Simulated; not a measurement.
Input file:

```yaml
crystal:
  periodic: [false, false, false]
  atoms:
    - {symbol: Hf, position_ang: [0.000000, 0.000000, 0.000000]}
    - {symbol: H, position_ang: [0.000000, 0.000000, 2.232000]}
basis:
  gaussian: {orbitals: def2-TZVP}
magnetization: {spin_polarized: true, initial_magnetization: 1}
hamiltonian: {xc: {name: wB97M-V}}
output: {orbitals: {seedname: orbitals}}
```

```sh
$ dft run in.yaml --threads 1 --pin off --events-out ev --progress --plain --max-ram 2393MiB
```

Output:

```
  # Of w^i u^j: cxij and so on, Table III.
  gx(w, u) = 1 - cx + cx01*u + cx10*w
  gss(w, u) = css00 + css04*u^4 + css10*w + css20*w^2 + css43*w^4*u^3
  gos(w, u) = cos00 + cos10*w + (cos20 + cos21*u)*w^2 + (cos60 + cos61*u)*w^6
      + integral(e_c_pw_mod_opposite_spin*gos(b97_w_opposite, b97_u_opposite)) + vv10(b, c)
402 factors; their error is unknown
101 factors; integrals over basis functions are off by at most 7.2e-5 eV
mean field evaluation 1: about -1314.2759 eV, gradient 1.1e1 eV
mean field evaluation 2: about -1315.3731 eV, gradient 6.6e0 eV
mean field evaluation 4: about -1315.6868 eV, gradient 5.9e-1 eV
mean field evaluation 8: about -1315.7163 eV, gradient 1.3e-1 eV
mean field evaluation 16: about -1315.7271 eV, gradient 1.3e-2 eV
mean field evaluation 32: about -1315.7359 eV, gradient 3.3e-1 eV
mean field -1315.81496859 eV, -48.3553082042 hartree, gradient 5.0e-6 eV, S^2 0.796346; 3 other end points of the search recorded, 0 dependent functions left out
reference -1315.81500822 eV, -48.3553096605 hartree; 7, 6 occupied and 39, 40 virtual orbitals, 402 factors
Total energy: -1315.81500822 eV, -48.3553096605 hartree
```

Ran on 1 thread of Arm Neoverse V2, shared host: 29 s wall, 0.24 GiB peak host memory.
